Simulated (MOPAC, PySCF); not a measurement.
C₄H₆, SMILES `C#CCC`, neutral singlet in the gas phase. 

Cartesian coordinates (Å):
```xyz
10

C     -2.2848     0.0178     0.1609
C     -1.1325    -0.3006     0.0549
C      0.2754    -0.6554    -0.0732
C      1.1971     0.5700    -0.1255
H     -3.3061     0.2932     0.2547
H      0.5583    -1.2957     0.7674
H      0.4094    -1.2584    -0.9761
H      0.9476     1.2050    -0.9759
H      1.0977     1.1668     0.7814
H      2.2379     0.2574    -0.2211
```
Charge 0, spin multiplicity 1.

All levels are single points at this geometry (B3LYP-D3(BJ)/def2-TZVP); Pople sets use spherical d functions. Orbital energies aren't observables, and empty levels follow the basis.

PM3 in MOPAC gives dipole (D) = 0.37.

Q: Estimate the dipole (D) from each of these levels: PBE-D3(BJ)/def2-TZVP in PySCF; TPSSh-D3(BJ)/def2-TZVP in PySCF; B3LYP/3-21G in PySCF; B3LYP/6-311+G** in PySCF; B3LYP/6-31G* in PySCF; BP86/6-31G* in PySCF; PBE/6-31G* in PySCF; SVWN5/6-31G* in PySCF; HF/3-21G in PySCF; HF/6-31G* in PySCF; HF/STO-3G in PySCF; PM7 in MOPAC.

A: 
| level | dipole (D) |
|---|---|
| PBE-D3(BJ)/def2-TZVP in PySCF | 0.86 |
| TPSSh-D3(BJ)/def2-TZVP in PySCF | 0.83 |
| B3LYP/3-21G in PySCF | 0.71 |
| B3LYP/6-311+G** in PySCF | 0.85 |
| B3LYP/6-31G* in PySCF | 0.67 |
| BP86/6-31G* in PySCF | 0.72 |
| PBE/6-31G* in PySCF | 0.72 |
| SVWN5/6-31G* in PySCF | 0.74 |
| HF/3-21G in PySCF | 0.70 |
| HF/6-31G* in PySCF | 0.64 |
| HF/STO-3G in PySCF | 0.53 |
| PM7 in MOPAC | 0.91 |
